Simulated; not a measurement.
## One arrangement of a pair

The pair of C2H4 (SMILES C=C, atoms 1–6) and C2H6OS (SMILES CS(C)=O, atoms 7–16), both closed shells, in one local arrangement (a lower one may exist), relaxed at PBE0-D4/def2-TZVP:

C1  (0.022, 0.841, -2.501)
C2  (0.042, -0.446, -2.189)
H3  (-0.693, 1.252, -3.206)
H4  (0.736, 1.538, -2.072)
H5  (0.757, -0.853, -1.480)
H6  (-0.665, -1.140, -2.634)
C7  (0.564, 1.104, 1.500)
S8  (0.759, -0.653, 1.832)
C9  (-0.942, -1.114, 1.473)
O10  (1.597, -1.207, 0.740)
H11  (1.552, 1.553, 1.599)
H12  (0.188, 1.238, 0.484)
H13  (-0.116, 1.543, 2.232)
H14  (-1.197, -0.799, 0.460)
H15  (-1.608, -0.656, 2.207)
H16  (-0.997, -2.200, 1.555)
(Å)

Basis: def2-TZVPPD, with def2-QZVPPD for the basis limit; cores frozen in the correlated methods. B3LYP uses VWN-RPA correlation. Extrapolation: Hartree–Fock as exp(−7.88 √X), correlation as X^−2.97. Interaction energies count from these two fragments, frozen as in the pair, with the counterpoise correction; negative means bound.

(1) What is the interaction energy by CCSD(T) at an estimated basis limit (MP2 extrapolated from triple and quadruple zeta, plus CCSD(T) − MP2 in triple zeta)? (To be estimated.)

(2) Which atoms make the shortest contact between the fragments?

T1 diagnostic: at most 0.015.

Results:

(1) Computed: -2.98 kcal/mol. Hartree–Fock alone gives -0.16 kcal/mol at the basis limit. It counts from the two fragments frozen as in the pair.

The same quantity by other methods in triple zeta, and each one's difference from that estimate:
```json
{"method": "PBE-D4", "E_int (kcal/mol)": "-3.18", "difference": "-0.20"}
{"method": "revPBE-D4", "E_int (kcal/mol)": "-2.74", "difference": "0.24"}
{"method": "BLYP-D4", "E_int (kcal/mol)": "-2.76", "difference": "0.22"}
{"method": "r2SCAN-D4", "E_int (kcal/mol)": "-2.86", "difference": "0.12"}
{"method": "B97M-V", "E_int (kcal/mol)": "-2.95", "difference": "0.03"}
{"method": "PBE0-D4", "E_int (kcal/mol)": "-3.25", "difference": "-0.27"}
{"method": "B3LYP-D4", "E_int (kcal/mol)": "-3.08", "difference": "-0.11"}
{"method": "HSE06-D4", "E_int (kcal/mol)": "-3.23", "difference": "-0.25"}
{"method": "wB97X-V", "E_int (kcal/mol)": "-3.00", "difference": "-0.02"}
{"method": "wB97M-V", "E_int (kcal/mol)": "-2.94", "difference": "0.04"}
{"method": "B2PLYP", "E_int (kcal/mol)": "-1.48", "difference": "1.50"}
{"method": "HF", "E_int (kcal/mol)": "-0.16", "difference": "2.82"}
{"method": "MP2", "E_int (kcal/mol)": "-2.74", "difference": "0.23"}
{"method": "CCSD", "E_int (kcal/mol)": "-2.23", "difference": "0.75"}
{"method": "CCSD(T)", "E_int (kcal/mol)": "-2.65", "difference": "0.33"}
```
Differences are method less estimate.

(2) H5 and O10, 2.40 Å apart.

Basis-set superposition shift (counterpoise-corrected less uncorrected): CCSD(T) 0.79; MP2 0.80; HF 0.08; PBE0-D4 0.08; wB97M-V 0.11 kcal/mol.

For scale, one of the runs: CCSD(T)/def2-TZVPPD, 409 basis functions, launched by `dft run in.yaml --threads 2 --pin off --events-out ev --progress --plain --max-ram 20480MiB --backend cuda --devices 0, --max-vram 18GiB`. Hardware: 2 CPU threads of an AMD EPYC 7R13 and a share of one NVIDIA H100, shared host. Wall time 21 s; peak host memory 0.93 GiB.
